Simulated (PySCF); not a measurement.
**C5H8 (Bicyclo[2.1.0]pentane): levels of theory compared**

We compute a comparison of 6 runs (HF/STO-3G, HF/3-21G, M06-2X/6-31+G*, PBE/cc-pVDZ, PBE0/def2-SVP, MP2/cc-pVDZ) of C5H8 (Bicyclo[2.1.0]pentane). Input form: a Python script.

Program for the calculation: PySCF 2.14.0.

### 1 The molecule

C5H8 has 13 atoms, charge 0, and is taken as a singlet. SMILES: `C1CC2CC12`. Geometry: relaxed at PBE0-D4/def2-TZVP.

Bond lengths: C1–C2 1.553 Å, C2–C3 1.523 Å, C3–C4 1.492 Å, C1–C5 1.523 Å, C3–C5 1.522 Å, C4–C5 1.492 Å, C1–H6 1.094 Å, C1–H7 1.090 Å, C2–H8 1.090 Å, C2–H9 1.094 Å, C3–H10 1.083 Å, C4–H11 1.084 Å, C4–H12 1.087 Å, C5–H13 1.083 Å. Some angles: C1–C2–C3 89.4°, C2–C1–C5 89.4°, C2–C3–C4 109.9°, C2–C3–C5 90.6°, C4–C3–C5 59.3°, C3–C4–C5 61.3°, C1–C5–C3 90.6°, C1–C5–C4 109.9°, C3–C5–C4 59.3°, C1–C2–H8 111.9°.

### 2 Energy and gradient at HF/STO-3G (run 1)

input.py reads:

```python
import pyscf.grad
from pyscf import gto

mol = gto.M(
    atom='''
C     -0.795730     0.701410    -0.647570
C     -0.913310    -0.799570    -0.266570
C      0.189090    -0.607760     0.765970
C      1.419840    -0.085020     0.103220
C      0.304310     0.863190     0.392610
H     -0.513080     0.933420    -1.678310
H     -1.702620     1.254840    -0.402210
H     -1.881680    -1.030970     0.178010
H     -0.706150    -1.531140    -1.052730
H      0.223940    -1.064500     1.747000
H      2.288750     0.009560     0.743960
H      1.644610    -0.363270    -0.923660
H      0.442030     1.719820     1.040270
''',
    basis='sto-3g',
    charge=0,
    verbose=4,
    max_memory=1860,
    spin=0,
)

mf = mol.RHF()
mf.conv_tol = 1e-10
mf.kernel()
if not mf.converged:
    mf = mf.newton().run(mf.mo_coeff, mf.mo_occ)

e_tot = mf.e_tot
print('E(%s) = %.9f' % ('HF', e_tot))
grad = mf.Gradients().kernel()
mf.analyze()
```

On the command line:

```console
$ OMP_NUM_THREADS=1 python input.py
```

The program printed:

```text
PySCF version 2.14.0

[... 80 lines left out ...]
Two-electron Energy =                  240.726414577037389
[... 8 lines left out ...]
MO #5   energy= -11.0305304209673  occ= 2
[... 6 lines left out ...]
MO #12  energy= -0.580854428115334 occ= 2
[... 6 lines left out ...]
MO #19  energy= -0.330706453077855 occ= 2
[... 6 lines left out ...]
MO #26  energy= 0.708254330304775  occ= 0
[... 6 lines left out ...]
MO #33  energy= 0.990502859196661  occ= 0
[... 49 lines left out ...]
Dipole moment(X, Y, Z, Debye): -0.09950,  0.04918,  0.16304
```

Run time: 4.2 s. Hardware: 1 thread of Intel Xeon at 2.50GHz (Skylake/Cascade Lake), shared host; peak memory 0.12 GiB.

### 3 Energy and forces at HF/3-21G (run 2)

run.py reads:

```python
from pyscf import gto

mol = gto.M(
    atom=[
    ('C', (-0.795730, 0.701410, -0.647570)),
    ('C', (-0.913310, -0.799570, -0.266570)),
    ('C', (0.189090, -0.607760, 0.765970)),
    ('C', (1.419840, -0.085020, 0.103220)),
    ('C', (0.304310, 0.863190, 0.392610)),
    ('H', (-0.513080, 0.933420, -1.678310)),
    ('H', (-1.702620, 1.254840, -0.402210)),
    ('H', (-1.881680, -1.030970, 0.178010)),
    ('H', (-0.706150, -1.531140, -1.052730)),
    ('H', (0.223940, -1.064500, 1.747000)),
    ('H', (2.288750, 0.009560, 0.743960)),
    ('H', (1.644610, -0.363270, -0.923660)),
    ('H', (0.442030, 1.719820, 1.040270)),
],
    verbose=3,
    max_memory=1860,
    spin=0,
    basis='3-21g',
)

mf = mol.RHF()
mf.conv_tol = 1e-10
mf.kernel()
if not mf.converged:
    mf = mf.newton().run(mf.mo_coeff, mf.mo_occ)

e_final = mf.e_tot
print('E = %.10f Eh' % e_final)
grad = mf.nuc_grad_method().kernel()
mf.analyze()
```

On the command line:

```console
$ OMP_NUM_THREADS=1 python run.py
```

The program printed:

```text
converged SCF energy = -192.837454224259
[... 15 lines left out ...]
MO #6   energy= -1.20725573910795  occ= 2
[... 10 lines left out ...]
MO #17  energy= -0.461965798349017 occ= 2
[... 10 lines left out ...]
MO #28  energy= 0.387403867819067  occ= 0
[... 10 lines left out ...]
MO #39  energy= 1.02942061996587   occ= 0
[... 10 lines left out ...]
MO #50  energy= 1.35078402249245   occ= 0
[... 10 lines left out ...]
MO #61  energy= 2.69038515215446   occ= 0
[... 14 lines left out ...]
Dipole moment(X, Y, Z, Debye): -0.11951,  0.07329,  0.25183
```

Run time: 6.6 s. Hardware: 1 thread of Intel Xeon at 2.50GHz (Skylake/Cascade Lake), shared host; peak memory 0.13 GiB.

Runs 3 to 5 aren't shown in full; the table further down has their settings and results.

### 4 Energy and gradient at MP2/cc-pVDZ (run 6)

job.py reads:

```python
# Bicyclo[2.1.0]pentane
import pyscf.grad
from pyscf import gto, scf, mp

mol = gto.M(
    atom='''
C     -0.795730     0.701410    -0.647570
C     -0.913310    -0.799570    -0.266570
C      0.189090    -0.607760     0.765970
C      1.419840    -0.085020     0.103220
C      0.304310     0.863190     0.392610
H     -0.513080     0.933420    -1.678310
H     -1.702620     1.254840    -0.402210
H     -1.881680    -1.030970     0.178010
H     -0.706150    -1.531140    -1.052730
H      0.223940    -1.064500     1.747000
H      2.288750     0.009560     0.743960
H      1.644610    -0.363270    -0.923660
H      0.442030     1.719820     1.040270
''',
    verbose=4,
    charge=0,
    spin=0,
    basis='cc-pvdz',
    max_memory=1860,
)

mf = scf.RHF(mol)
mf.conv_tol = 1e-10
mf.kernel()
if not mf.converged:
    mf = mf.newton().run(mf.mo_coeff, mf.mo_occ)

pt = mp.MP2(mf, frozen=5).run()
e_final = pt.e_tot
print('E = %.10f Eh' % e_final)
grad = pt.Gradients().kernel()
dip = mf.dip_moment()
pop, q = mf.mulliken_pop()
```

On the command line:

```console
$ OMP_NUM_THREADS=1 python job.py
```

The program printed:

```text
PySCF version 2.14.0

[... 67 lines left out ...]
converged SCF energy = -193.940487917818
[... 17 lines left out ...]
Dipole moment(X, Y, Z, Debye): -0.11003,  0.06873,  0.23681
[... 124 lines left out ...]
charge of   12H =      0.00975
```

It took 59 s on 1 thread of Intel Xeon at 2.50GHz (Skylake/Cascade Lake), shared host; peak memory 0.78 GiB.

### 5 Overview of the runs

```csv
run,level,integration grid,frozen core orbitals,energy (Eh),dipole moment (D) of the reference,HOMO energy (eV),LUMO energy (eV),wall time
1,HF/STO-3G,–,–,-191.629531,0.20,-9.00,12.74,4.2 s
2,HF/3-21G,–,–,-192.837454,0.29,-10.19,7.16,6.6 s
3,M06-2X/6-31+G* (spherical functions),5,–,-195.187740,0.28,-8.46,0.65,2.3 min
4,PBE/cc-pVDZ,5,–,-195.017567,0.28,-5.98,1.19,1.9 min
5,PBE0/def2-SVP,5,–,-194.909712,0.27,-7.34,2.06,97 s
6,MP2/cc-pVDZ,–,5,-194.632949,0.27,-10.14,5.11,59 s
```

### 6 Results

| quantity | value |
| --- | --- |
| run 6: total energy | -194.63295 Eh |
| run 6: dipole moment (Hartree–Fock density) | 0.27 D |
| run 6: HOMO energy (Hartree–Fock orbitals) | -10.14 eV |
| run 6: LUMO energy (Hartree–Fock orbitals) | 5.11 eV |
| run 6: HOMO–LUMO gap (Hartree–Fock orbitals) | 15.25 eV |
| run 6: correlation energy (5 core orbitals frozen) | -692.5 mEh |
| run 6: largest force on an atom | 0.619 eV/Å |

**Reading.** Over runs 1, 2, 3, 4, 5 the dipole moment (its size) runs from 0.20 D (HF/STO-3G) to 0.29 D (HF/3-21G). Over runs 1, 2, 3, 4, 5 the HOMO–LUMO gap runs from 7.17 eV (PBE/cc-pVDZ) to 21.74 eV (HF/STO-3G). The two ends differ in method and basis. Totals of different functionals can't be ranked against each other. In run 1 the basis is minimal, so the values are rough. All runs together took 6.9 min, the longest 2.3 min.
